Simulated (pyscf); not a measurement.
# Concerted two-bond exchange: H₂N–SiH₂–Cl (SMILES N[SiH2]Cl) + H• (SMILES [H]) → H₂N–SiH₂• (SMILES N[SiH2]) + HCl (SMILES Cl)

Gas phase, doublet surface, charge 0. Bonds broken: Si2–Cl3, Si2–H8. Bonds formed: Si2–H7, Cl3–H8. Single points on ωB97X-D3(BJ)/def2-SVP structures (PySCF, gas phase). Correlated levels are frozen-core, on RHF or UHF. ΔMP2 is the change of the MP2 total energy from the triple- to the quadruple-zeta basis.

Transition state (Å):

```xyz
8

N      0.0157    -0.7208    -0.5164
Si    -0.0231     0.1178     0.9737
Cl     0.2184    -1.6856     2.2910
H     -0.3871    -0.3406    -1.3636
H      0.4890    -1.6075    -0.6416
H      1.1725     0.8385     1.4768
H     -1.0171     1.2288     0.6397
H     -1.1713    -0.0643     2.1576
```

One imaginary mode, 339i cm⁻¹; descent along it reached the two sides named, in the forms told below.

```json
[
 {"bond": "Si2–Cl3", "change": "breaks", "reactant side (Å)": "2.084", "saddle": "2.246", "product side": "3.6"},
 {"bond": "Si2–H8", "change": "breaks", "reactant side (Å)": "1.483", "saddle": "1.659", "product side": "2.323"},
 {"bond": "Si2–H7", "change": "forms", "reactant side (Å)": "3.7", "saddle": "1.528", "product side": "1.495"},
 {"bond": "Cl3–H8", "change": "forms", "reactant side (Å)": "2.9", "saddle": "2.139", "product side": "1.318"}
]
```

Electronic energies relative to the separated reactants (kJ/mol):

| level | barrier | reaction energy | reverse barrier |
|---|---|---|---|
| ωB97X-D3(BJ)/def2-TZVP | 64.5 | +51.9 | 12.5 |
| PBE/def2-TZVP | 34.7 | +27.0 | 7.7 |
| r²SCAN/def2-TZVP | 35.1 | +30.8 | 4.3 |
| B3LYP-D3(BJ)/def2-TZVP | 43.1 | +27.1 | 16.0 |
| PBE0-D3(BJ)/def2-TZVP | 49.4 | +38.3 | 11.1 |
| M06-2X/def2-TZVP | 65.3 | +43.4 | 21.8 |
| ωB97M-D3(BJ)/def2-TZVP | 65.0 | +43.3 | 21.7 |
| HF/def2-TZVP | 137.0 | +55.1 | 81.9 |
| MP2/def2-QZVPP | 87.4 | +56.8 | 30.6 |
| CCSD/def2-TZVPP | 77.5 | +29.3 | 48.2 |
| CCSD(T)/def2-TZVPP | 71.9 | +32.2 | 39.7 |
| CCSD(T)/def2-TZVPP + ΔMP2(QZVPP) | 69.7 | +35.2 | 34.5 |

With CCSD(T)/def2-TZVPP + ΔMP2(QZVPP) energies and thermal terms (ideal gas, 1 atm, RRHO with modes under 100 cm⁻¹ raised to 100, one conformer, R ln 2 for chiral ones without a mode under 150 cm⁻¹), in kJ/mol:

```
T (K)   ΔH‡    ΔG‡     ΔH     ΔG
-----  ----  -----  -----  -----
298    71.9   99.6  +42.3  +29.5
600    69.0  128.8  +39.4  +17.5
900    67.1  159.2  +35.7   +7.3
1200   65.5  190.1  +32.0   -1.6
```

On the product side the descent ends in a complex, 18.7 kJ/mol under the separated species and 31.2 kJ/mol under the saddle at ωB97X-D3(BJ)/def2-TZVP. The same reactants have a lower exit, to H₂N–SiH•–Cl + H₂ (barrier +21.8 kJ/mol at ωB97M-D3(BJ), against +65.0 kJ/mol here). This is the saddle that the search found; another between the same sides may lie lower. The CCSD(T) − MP2 part came from the unnamed code, without density fitting, on the same reference.
